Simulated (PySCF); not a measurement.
HLi, charge -1, doublet, at the geometry of the source list (a state made from the parent by changing its charge; the spin is typed, not shown lowest); B3LYP/def2-TZVP, IEF-PCM(water) (PySCF).

This input is right and runs as meant.

The PySCF input:
```python
from pyscf import gto, scf, dft, solvent

mol = gto.Mole()
mol.atom = '''
    Li    0.409200    0.099800   -0.548300
    H    -0.409200   -0.099800    0.548300
'''
mol.basis = 'def2-tzvp'
mol.charge = -1
mol.spin = 1
mol.verbose = 3
mol.build()

mf = dft.UKS(mol)
mf.xc = 'b3lyp'
mf = mf.PCM()
mf.with_solvent.method = 'IEF-PCM'
mf.with_solvent.eps = 78.3553
mf.kernel()
```

It converges to -8.16729 Eh.

Edit:
```diff
 mf.with_solvent.method = 'IEF-PCM'
-mf.with_solvent.eps = 78.3553
+mf.with_solvent.eps = 1.78
 mf.kernel()
```

**Question.** What does the program do after this edit?

**Answer.** The optical dielectric constant of water was typed for the static one. The run ends without an error, but with the wrong result: -8.11528 Eh against -8.16729 Eh for the correct input (32.64 kcal/mol).

Edit:
```diff
 mf.with_solvent.method = 'IEF-PCM'
-mf.with_solvent.eps = 78.3553
+mf.with_solvent.eps = 'water'
 mf.kernel()
```

**Question.** What happens when this is run?

**Answer.** Eps was given the solvent's name. The run stops with an error: `TypeError: unsupported operand type(s) for -: 'str' and 'float'`.
